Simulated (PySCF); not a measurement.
# NH3: NMR shifts at several levels of theory, part 2 of 2

PySCF 2.14.0. Atoms count from 0.

## (8) Nuclear shieldings: B3LYP/pcSseg-1

What the job is given:

```
{"job": {"kind": "nmr", "xc": "B3LYP", "basis": "pcSseg-1", "pop": false}, "charge": 0, "multiplicity": 1}
N      0.004882    -0.004355     0.303073
H      0.078569    -0.931059    -0.115780
H     -0.849338     0.398106    -0.081591
H      0.765859     0.537376    -0.105697
```

Method: GIAO B3LYP/pcSseg-1 NMR shielding, non-relativistic, gas phase.

Output:

```text
coarse grid: 2928 points
cycle   1  E = -56.5124300327  dE = -8.026e-02  |g| = 4.023e-01  |ddm| = 1.417e+00
cycle   2  E = -56.4841411950  dE =  2.829e-02  |g| = 5.469e-01  |ddm| = 5.818e-01
cycle   3  E = -56.5472115418  dE = -6.307e-02  |g| = 1.984e-02  |ddm| = 3.395e-01
cycle   4  E = -56.5472869243  dE = -7.538e-05  |g| = 2.399e-03  |ddm| = 1.309e-02
cycle   5  E = -56.5472879293  dE = -1.005e-06  |g| = 1.986e-04  |ddm| = 1.378e-03
final grid: 27112 points
cycle   6  E = -56.5511779074  dE = -3.625e-06  |g| = 4.567e-03  |ddm| = 5.967e-03
cycle   7  E = -56.5511738427  dE =  4.065e-06  |g| = 6.439e-03  |ddm| = 6.166e-03
cycle   8  E = -56.5511821123  dE = -8.270e-06  |g| = 3.477e-05  |ddm| = 3.609e-03
cycle   9  E = -56.5511821125  dE = -2.453e-10  |g| = 9.815e-06  |ddm| = 2.642e-05
converged SCF energy = -56.5511821125

GIAO shielding tensors (ppm)
atom      isotropic    diamagn.    paramagn.     s11        s22        s33       span
  0 N      263.535     310.773     -47.238    224.683    282.960    282.963     58.280
  1 H       31.723      30.587       1.136     26.107     26.933     42.130     16.024
  2 H       31.724      30.587       1.136     26.107     26.933     42.130     16.024
  3 H       31.723      30.587       1.136     26.107     26.933     42.130     16.024
```

It took 0.4 s on 1 thread, shared host.

In short: δ N0 0.0, H1 -0.34 ppm (means over like atoms).

## (9) Nuclear shieldings: mPW1PW91/pcSseg-1

What the job is given:

```
{"job": {"kind": "nmr", "xc": "mPW1PW91", "basis": "pcSseg-1", "pop": false}, "charge": 0, "multiplicity": 1}
N      0.004882    -0.004355     0.303073
H      0.078569    -0.931059    -0.115780
H     -0.849338     0.398106    -0.081591
H      0.765859     0.537376    -0.105697
```

Method: GIAO mPW1PW91/pcSseg-1 NMR shielding, non-relativistic, gas phase.

Output:

```text
coarse grid: 2928 points
cycle   1  E = -56.5008320483  dE = -9.179e-02  |g| = 3.717e-01  |ddm| = 1.411e+00
cycle   2  E = -56.4863343468  dE =  1.450e-02  |g| = 4.616e-01  |ddm| = 5.070e-01
cycle   3  E = -56.5308625618  dE = -4.453e-02  |g| = 1.902e-02  |ddm| = 2.806e-01
cycle   4  E = -56.5309284608  dE = -6.590e-05  |g| = 2.248e-03  |ddm| = 1.112e-02
cycle   5  E = -56.5309293942  dE = -9.333e-07  |g| = 1.379e-04  |ddm| = 1.470e-03
final grid: 27112 points
cycle   6  E = -56.5333654167  dE = -5.128e-06  |g| = 4.289e-03  |ddm| = 6.276e-03
cycle   7  E = -56.5333630178  dE =  2.399e-06  |g| = 5.571e-03  |ddm| = 5.625e-03
cycle   8  E = -56.5333692110  dE = -6.193e-06  |g| = 5.656e-05  |ddm| = 3.081e-03
cycle   9  E = -56.5333692119  dE = -9.102e-10  |g| = 1.332e-05  |ddm| = 5.757e-05
converged SCF energy = -56.5333692119

GIAO shielding tensors (ppm)
atom      isotropic    diamagn.    paramagn.     s11        s22        s33       span
  0 N      264.174     312.010     -47.836    227.375    282.573    282.575     55.200
  1 H       31.653      30.604       1.049     25.974     26.805     42.178     16.204
  2 H       31.653      30.604       1.049     25.974     26.805     42.178     16.204
  3 H       31.653      30.603       1.049     25.974     26.805     42.178     16.204
```

Run time: 0.3 s. Hardware: 1 thread, shared host.

Key values: δ N0 0.0, H1 -0.34 ppm (means over like atoms).

## (10) Shielding tensors: WP04/pcSseg-1

What the job is given:

```
{"job": {"kind": "nmr", "xc": "WP04", "basis": "pcSseg-1", "pop": false}, "charge": 0, "multiplicity": 1}
N      0.004882    -0.004355     0.303073
H      0.078569    -0.931059    -0.115780
H     -0.849338     0.398106    -0.081591
H      0.765859     0.537376    -0.105697
```

Method: GIAO WP04/pcSseg-1 NMR shielding, non-relativistic, gas phase.

Output:

```text
coarse grid: 2928 points
cycle   1  E = -57.8328186720  dE = -5.481e-02  |g| = 5.932e-01  |ddm| = 1.456e+00
cycle   2  E = -57.7558493246  dE =  7.697e-02  |g| = 8.273e-01  |ddm| = 8.551e-01
cycle   3  E = -57.9052781385  dE = -1.494e-01  |g| = 2.358e-02  |ddm| = 5.341e-01
cycle   4  E = -57.9053979714  dE = -1.198e-04  |g| = 3.232e-03  |ddm| = 1.612e-02
cycle   5  E = -57.9053998084  dE = -1.837e-06  |g| = 4.095e-04  |ddm| = 2.274e-03
final grid: 27112 points
cycle   6  E = -57.9090280591  dE = -6.779e-06  |g| = 6.015e-03  |ddm| = 7.830e-03
cycle   7  E = -57.9090198163  dE =  8.243e-06  |g| = 8.830e-03  |ddm| = 8.249e-03
cycle   8  E = -57.9090353898  dE = -1.557e-05  |g| = 5.902e-05  |ddm| = 4.864e-03
cycle   9  E = -57.9090353904  dE = -6.113e-10  |g| = 1.515e-05  |ddm| = 3.722e-05
converged SCF energy = -57.9090353904

GIAO shielding tensors (ppm)
atom      isotropic    diamagn.    paramagn.     s11        s22        s33       span
  0 N      246.897     312.825     -65.928    213.166    263.761    263.763     50.598
  1 H       31.647      30.825       0.823     26.214     27.423     41.306     15.092
  2 H       31.648      30.825       0.823     26.214     27.423     41.306     15.092
  3 H       31.647      30.825       0.823     26.214     27.423     41.305     15.092
```

It took 0.3 s on 1 thread, shared host.

Key values: δ N0 0.0, H1 -0.08 ppm (means over like atoms).

## (11) Shielding tensors: B97-2/pcSseg-1

What the job is given:

```
{"job": {"kind": "nmr", "xc": "B97-2", "basis": "pcSseg-1", "pop": false}, "charge": 0, "multiplicity": 1}
N      0.004882    -0.004355     0.303073
H      0.078569    -0.931059    -0.115780
H     -0.849338     0.398106    -0.081591
H      0.765859     0.537376    -0.105697
```

With the program's defaults for keys left out, this is: GIAO B97-2/pcSseg-1 NMR shielding, non-relativistic, gas phase.

Output:

```text
coarse grid: 2928 points
cycle   1  E = -56.4966137478  dE = -8.926e-02  |g| = 3.761e-01  |ddm| = 1.416e+00
cycle   2  E = -56.4788013160  dE =  1.781e-02  |g| = 4.797e-01  |ddm| = 5.274e-01
cycle   3  E = -56.5275873196  dE = -4.879e-02  |g| = 1.867e-02  |ddm| = 2.966e-01
cycle   4  E = -56.5276519603  dE = -6.464e-05  |g| = 2.342e-03  |ddm| = 1.140e-02
cycle   5  E = -56.5276529423  dE = -9.820e-07  |g| = 1.809e-04  |ddm| = 1.437e-03
final grid: 27112 points
cycle   6  E = -56.5281788441  dE = -1.087e-05  |g| = 9.018e-04  |ddm| = 5.957e-03
cycle   7  E = -56.5281788495  dE = -5.347e-09  |g| = 9.532e-04  |ddm| = 1.134e-03
cycle   8  E = -56.5281790296  dE = -1.801e-07  |g| = 1.231e-04  |ddm| = 5.943e-04
cycle   9  E = -56.5281790329  dE = -3.287e-09  |g| = 1.918e-05  |ddm| = 9.399e-05
cycle  10  E = -56.5281790330  dE = -8.610e-11  |g| = 1.748e-06  |ddm| = 1.856e-05
converged SCF energy = -56.5281790330

GIAO shielding tensors (ppm)
atom      isotropic    diamagn.    paramagn.     s11        s22        s33       span
  0 N      262.908     311.841     -48.933    226.683    281.019    281.022     54.338
  1 H       31.707      30.670       1.038     26.067     26.941     42.114     16.047
  2 H       31.707      30.670       1.037     26.067     26.941     42.114     16.047
  3 H       31.707      30.670       1.038     26.067     26.941     42.114     16.046
```

Wall time 0.5 s (1 thread, shared host).

This run: δ N0 0.0, H1 -0.33 ppm (means over like atoms).

## (12) Shielding tensors: CAM-B3LYP/pcSseg-1

What the job is given:

```
{"job": {"kind": "nmr", "xc": "CAM-B3LYP", "basis": "pcSseg-1", "pop": false}, "charge": 0, "multiplicity": 1}
N      0.004882    -0.004355     0.303073
H      0.078569    -0.931059    -0.115780
H     -0.849338     0.398106    -0.081591
H      0.765859     0.537376    -0.105697
```

Method: GIAO CAM-B3LYP/pcSseg-1 NMR shielding, non-relativistic, gas phase.

Output:

```text
coarse grid: 2928 points
cycle   1  E = -56.4897466045  dE = -1.115e-01  |g| = 3.451e-01  |ddm| = 1.402e+00
cycle   2  E = -56.4918624593  dE = -2.116e-03  |g| = 3.480e-01  |ddm| = 3.944e-01
cycle   3  E = -56.5156258751  dE = -2.376e-02  |g| = 2.081e-02  |ddm| = 1.922e-01
cycle   4  E = -56.5157030391  dE = -7.716e-05  |g| = 3.030e-03  |ddm| = 1.157e-02
cycle   5  E = -56.5157052110  dE = -2.172e-06  |g| = 2.204e-04  |ddm| = 2.129e-03
final grid: 27112 points
cycle   6  E = -56.5201553599  dE = -4.040e-06  |g| = 3.177e-03  |ddm| = 4.470e-03
cycle   7  E = -56.5201550691  dE =  2.908e-07  |g| = 3.444e-03  |ddm| = 3.448e-03
cycle   8  E = -56.5201573428  dE = -2.274e-06  |g| = 3.850e-05  |ddm| = 1.794e-03
cycle   9  E = -56.5201573436  dE = -7.311e-10  |g| = 7.073e-06  |ddm| = 6.329e-05
converged SCF energy = -56.5201573436

GIAO shielding tensors (ppm)
atom      isotropic    diamagn.    paramagn.     s11        s22        s33       span
  0 N      267.292     311.106     -43.814    228.896    286.489    286.492     57.596
  1 H       31.601      30.523       1.078     25.879     26.681     42.242     16.364
  2 H       31.601      30.523       1.078     25.879     26.681     42.242     16.364
  3 H       31.600      30.523       1.078     25.878     26.681     42.242     16.364
```

Wall time 0.4 s (1 thread, shared host).

Key values: δ N0 0.0, H1 -0.27 ppm (means over like atoms).

## (13) NMR shieldings: wB97X-D/pcSseg-1

What the job is given:

```
{"job": {"kind": "nmr", "xc": "wB97X-D", "basis": "pcSseg-1", "pop": false}, "charge": 0, "multiplicity": 1}
N      0.004882    -0.004355     0.303073
H      0.078569    -0.931059    -0.115780
H     -0.849338     0.398106    -0.081591
H      0.765859     0.537376    -0.105697
```

Level: GIAO wB97X-D/pcSseg-1 NMR shielding, non-relativistic, gas phase.

Output:

```text
coarse grid: 2928 points
cycle   1  E = -56.5022695347  dE = -1.256e-01  |g| = 3.308e-01  |ddm| = 1.402e+00
cycle   2  E = -56.5103853672  dE = -8.116e-03  |g| = 2.944e-01  |ddm| = 3.564e-01
cycle   3  E = -56.5271788450  dE = -1.679e-02  |g| = 2.020e-02  |ddm| = 1.584e-01
cycle   4  E = -56.5272574590  dE = -7.861e-05  |g| = 3.625e-03  |ddm| = 1.120e-02
cycle   5  E = -56.5272614816  dE = -4.023e-06  |g| = 2.513e-04  |ddm| = 3.348e-03
final grid: 27112 points
cycle   6  E = -56.5309697850  dE = -2.353e-05  |g| = 3.167e-03  |ddm| = 9.777e-03
cycle   7  E = -56.5309704945  dE = -7.096e-07  |g| = 3.196e-03  |ddm| = 4.044e-03
cycle   8  E = -56.5309724205  dE = -1.926e-06  |g| = 2.015e-04  |ddm| = 1.530e-03
cycle   9  E = -56.5309724601  dE = -3.959e-08  |g| = 4.668e-05  |ddm| = 6.247e-04
cycle  10  E = -56.5309724634  dE = -3.305e-09  |g| = 1.308e-05  |ddm| = 2.189e-04
cycle  11  E = -56.5309724636  dE = -1.799e-10  |g| = 1.190e-06  |ddm| = 5.893e-05
converged SCF energy = -56.5309724636

GIAO shielding tensors (ppm)
atom      isotropic    diamagn.    paramagn.     s11        s22        s33       span
  0 N      263.983     312.402     -48.420    227.612    282.165    282.171     54.559
  1 H       31.653      30.660       0.993     25.964     26.832     42.161     16.197
  2 H       31.653      30.660       0.993     25.965     26.832     42.162     16.197
  3 H       31.652      30.659       0.993     25.964     26.832     42.161     16.197
```

Run time: 0.4 s. Hardware: 1 thread, shared host.

In short: δ N0 0.0, H1 -0.27 ppm (means over like atoms).

## (14) Side by side: NMR shifts

Isotropic shieldings (ppm), means over like atoms, with basis size and wall time:

| run | H1 | N0 | functions | time |
| --- | --- | --- | --- | --- |
| PBE0/pcSseg-0 | 33.27 | 266.0 | 15 | 0.2 s |
| PBE0/pcSseg-3 | 31.42 | 260.0 | 171 | 2.8 s |
| HF/pcSseg-1 | 31.51 | 265.7 | 32 | 0.1 s |
| PBE/pcSseg-1 | 31.77 | 265.1 | 32 | 0.5 s |
| KT2/pcSseg-1 | 31.76 | 264.3 | 32 | 0.4 s |
| KT3/pcSseg-1 | 31.83 | 262.0 | 32 | 0.5 s |
| B3LYP/pcSseg-1 | 31.72 | 263.5 | 32 | 0.4 s |
| mPW1PW91/pcSseg-1 | 31.65 | 264.2 | 32 | 0.3 s |
| WP04/pcSseg-1 | 31.65 | 246.9 | 32 | 0.3 s |
| B97-2/pcSseg-1 | 31.71 | 262.9 | 32 | 0.5 s |
| CAM-B3LYP/pcSseg-1 | 31.60 | 267.3 | 32 | 0.4 s |
| wB97X-D/pcSseg-1 | 31.65 | 264.0 | 32 | 0.4 s |

## (15) Summary of results

What follows sums up all 2 parts.

| quantity | value |
| --- | --- |
| 1H shifts against TMS (PBE0/pcSseg-0, means over atoms taken as alike) | -0.44 ppm |
| shieldings of N (PBE0/pcSseg-0) | N0 266.0 ppm |
| range of the shielding of N0 | 246.9 to 267.3 ppm |

What this shows: Single values in the summary come from the first run of each kind that ended normally (PBE0/pcSseg-0), which need not be the best level. At PBE0/pcSseg-0: The largest span, 60 ppm, is at N0, where the paramagnetic term is -49 ppm. Across the 12 runs the shielding of N0 moves most, between 246.9 (WP04/pcSseg-1) and 267.3 ppm (CAM-B3LYP/pcSseg-1).
